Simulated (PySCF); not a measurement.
# SiH3S (SMILES [SiH2]S): levels of theory compared

Aim: a comparison of 6 runs (UHF/3-21G, UB3LYP/6-31G*, UB3LYP/def2-TZVP, UM06-L/def2-TZVP, UPBE/def2-TZVP, UPBE0/def2-TZVP) of SiH3S. 

The results are computed with PySCF 2.14.0.

### Step 1. The molecule

SiH3S has 5 atoms, charge 0, and is taken as a doublet. SMILES: `[SiH2]S`. The Si1–S2 distance was set to 3.838 Å, away from the relaxed value. At this shape the atoms don't form one bonded unit as the SMILES string has it.

Bond lengths: Si1–H3 1.492 Å, Si1–H4 1.488 Å, S2–H5 1.344 Å. Angles: H3–Si1–H4 110.5°.

### Step 2. The energy at UHF/3-21G (run 1)

Contents of input.py:

```python
from pyscf import gto

mol = gto.M(
    atom=[
    ('Si', (-0.391815, -2.373972, -0.321140)),
    ('S', (0.273100, 1.406000, -0.294500)),
    ('H', (-0.390015, -2.936772, 1.061160)),
    ('H', (-1.735815, -2.523172, -0.941740)),
    ('H', (1.407800, 1.314300, 0.419300)),
],
    spin=1,
    verbose=3,
    basis='3-21g',
    charge=0,
    max_memory=1860,
)

myscf = mol.UHF()
myscf.conv_tol = 1e-10
myscf.kernel()
if not myscf.converged:
    myscf = myscf.newton().run(myscf.mo_coeff, myscf.mo_occ)

e_final = myscf.e_tot
print('E(%s) = %.9f' % ('HF', e_final))
```

Launch:

```sh
$ OMP_NUM_THREADS=1 python input.py
```

What it wrote:

```text
converged SCF energy = -684.545309170754  <S^2> = 0.80591324  2S+1 = 2.0551528
E(HF) = -684.545309171
```

Wall time 1.2 s (1 thread of Intel Xeon Platinum 8259CL at 2.50GHz (Skylake/Cascade Lake), shared host); peak memory 0.12 GiB.

### Step 3. A single-point energy at UB3LYP/6-31G(d) (spherical functions) (run 2)

Contents of input.py:

```python
from pyscf import gto, dft

molecule = gto.M(
    atom='''
Si    -0.740423    -4.486157    -0.606867
S      0.516084     2.656955    -0.556524
H     -0.737022    -5.549695     2.005302
H     -3.280215    -4.768104    -1.779631
H      2.660356     2.483667     0.792362
''',
    max_memory=1860,
    unit='bohr',
    spin=1,
    basis='6-31g*',
    charge=0,
    verbose=3,
)

calc0 = dft.UKS(molecule)
calc0.xc = 'b3lyp'
calc0.grids.level = 5
calc0.conv_tol = 1e-10
calc0.kernel()
if not calc0.converged:
    calc0 = calc0.newton().run(calc0.mo_coeff, calc0.mo_occ)

e_tot = calc0.e_tot
print('E(%s) = %.9f' % ('B3LYP', e_tot))
```

Launch:

```sh
$ OMP_NUM_THREADS=1 python input.py
```

What it wrote:

```text
converged SCF energy = -689.349605119008  <S^2> = 0.92181828  2S+1 = 2.1650111
E(B3LYP) = -689.349605119
```

Wall time 25 s (1 thread of Intel Xeon Platinum 8259CL at 2.50GHz (Skylake/Cascade Lake), shared host); peak memory 0.27 GiB.

Run 3 isn't shown in full; the table further down has it.

### Step 4. The energy at UM06-L/def2-TZVP (run 4)

Contents of input.py:

```python
from pyscf import gto, dft

mol = gto.M(
    atom='''
Si      -0.391815      -2.373972      -0.321140
S        0.273100       1.406000      -0.294500
H       -0.390015      -2.936772       1.061160
H       -1.735815      -2.523172      -0.941740
H        1.407800       1.314300       0.419300
''',
    verbose=3,
    spin=1,
    max_memory=1860,
    basis='def2-tzvp',
)

mf = dft.UKS(mol, xc='m06-l')
mf.grids.level = 5
mf.conv_tol = 1e-10
mf.kernel()
if not mf.converged:
    mf = mf.newton().run(mf.mo_coeff, mf.mo_occ)

e_tot = mf.e_tot
print(f'total energy: {e_tot:.8f} hartree')
```

Launch:

```sh
$ OMP_NUM_THREADS=1 python input.py
```

What it wrote:

```text
WARN: HOMO -0.214338206419033 >= LUMO -0.214338206419029

converged SCF energy = -689.358644070287  <S^2> = 0.88059058  2S+1 = 2.1265847
total energy: -689.35864407 hartree
```

Wall time 89 s (1 thread of Intel Xeon Platinum 8259CL at 2.50GHz (Skylake/Cascade Lake), shared host); peak memory 0.52 GiB.

Run 5 isn't shown in full; the table further down has it.

### Step 5. The energy at UPBE0/def2-TZVP (run 6)

Contents of input.py:

```python
from pyscf import gto, dft

mol = gto.Mole()
mol.atom = '''
Si      -0.391815      -2.373972      -0.321140
S        0.273100       1.406000      -0.294500
H       -0.390015      -2.936772       1.061160
H       -1.735815      -2.523172      -0.941740
H        1.407800       1.314300       0.419300
'''
mol.verbose = 3
mol.spin = 1
mol.basis = 'def2-tzvp'
mol.max_memory = 1860
mol.build()

mf = dft.UKS(mol, xc='pbe0')
mf.grids.level = 5
mf.conv_tol = 1e-10
mf.kernel()
if not mf.converged:
    mf = mf.newton().run(mf.mo_coeff, mf.mo_occ)

e_tot = mf.e_tot
print('E(%s) = %.9f' % ('PBE0', e_tot))
```

Launch:

```sh
$ OMP_NUM_THREADS=1 python input.py
```

What it wrote:

```text
converged SCF energy = -689.100675006762  <S^2> = 1.0434937  2S+1 = 2.2746373
E(PBE0) = -689.100675007
```

It took 60 s on 1 thread of Intel Xeon Platinum 8259CL at 2.50GHz (Skylake/Cascade Lake), shared host; peak memory 0.46 GiB.

### Step 6. Overview of the runs

```csv
run,level,integration grid,energy (Eh),dipole moment (D),HOMO energy (eV),LUMO energy (eV),wall time
1,UHF/3-21G,–,-684.545309,6.93,-7.67,-1.84,1.2 s
2,UB3LYP/6-31G* (spherical functions),5,-689.349605,2.63,-6.38,-4.41,25 s
3,UB3LYP/def2-TZVP,5,-689.416784,2.35,-6.53,-4.49,64 s
4,UM06-L/def2-TZVP,5,-689.358644,3.00,-5.60,-4.95,89 s
5,UPBE/def2-TZVP,5,-689.043063,2.97,-5.48,-5.10,36 s
6,UPBE0/def2-TZVP,5,-689.100675,2.11,-6.79,-4.15,60 s
```

### Step 7. Outcome

| quantity | value |
| --- | --- |
| run 6: total energy | -689.10068 Eh |
| run 6: dipole moment | 2.11 D |
| run 6: HOMO energy (highest over α and β) | -6.79 eV |
| run 6: LUMO energy (lowest over α and β) | -4.15 eV |
| run 6: ⟨S²⟩ | 1.043 |

The dipole moment runs from 2.11 D (UPBE0/def2-TZVP) to 6.93 D (UHF/3-21G). The two ends differ in method and basis. A spread this wide suggests that the runs stand on different electronic states. Totals of different functionals can't be ranked against each other. Spin contamination of the reference: run 6 ⟨S²⟩ = 1.04, run 3 ⟨S²⟩ = 0.93, run 2 ⟨S²⟩ = 0.92, run 4 ⟨S²⟩ = 0.88, run 5 ⟨S²⟩ = 0.87. All runs together took 4.6 min, the longest 89 s.
